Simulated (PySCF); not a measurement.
One ligand Y is varied and pulled off as a radical: Zn(OCH3)1–Y. All species are isolated molecules in the gas phase. One relaxed conformer stands for each flexible species; it need not be the lowest. Multiplicities are imposed; where one is given, others were not computed. Strings in code marks are SMILES.

The numbers are results of TPSSh-D3(BJ)/def2-TZVP // BP86-D3(BJ)/def2-SVP run with PySCF 2.14.0, not measurements. 

```json
[
 {"species": "Y = Br ([Zn(OCH3)(Br)])", "coordination number": "2", "charge on the central atom (Mulliken) (e)": "0.55", "mean distance from the central atom to its bonded neighbours (Å)": "?", "charge on the central atom (meta-Löwdin) (e)": "1.23"},
 {"species": "Y = CH3 ([Zn(OCH3)(CH3)])", "coordination number": "2", "charge on the central atom (Mulliken) (e)": "0.44", "mean distance from the central atom to its bonded neighbours (Å)": "1.858", "charge on the central atom (meta-Löwdin) (e)": "1.14"},
 {"species": "Y = N(CH3)2", "coordination number": "2", "charge on the central atom (Mulliken) (e)": "?", "mean distance from the central atom to its bonded neighbours (Å)": "1.802", "charge on the central atom (meta-Löwdin) (e)": "?"},
 {"species": "free radical CH3 (`[CH3]`)", "coordination number": "–", "charge on the central atom (Mulliken) (e)": "–", "mean distance from the central atom to its bonded neighbours (Å)": "–", "charge on the central atom (meta-Löwdin) (e)": "–"}
]
```

Question: What belongs in the gaps?

Answer: 
- Y = Br ([Zn(OCH3)(Br)]), mean distance from the central atom to its bonded neighbours (Å): 2.010
- Y = N(CH3)2, charge on the central atom (Mulliken) (e): 0.37
- Y = N(CH3)2, charge on the central atom (meta-Löwdin) (e): 1.19
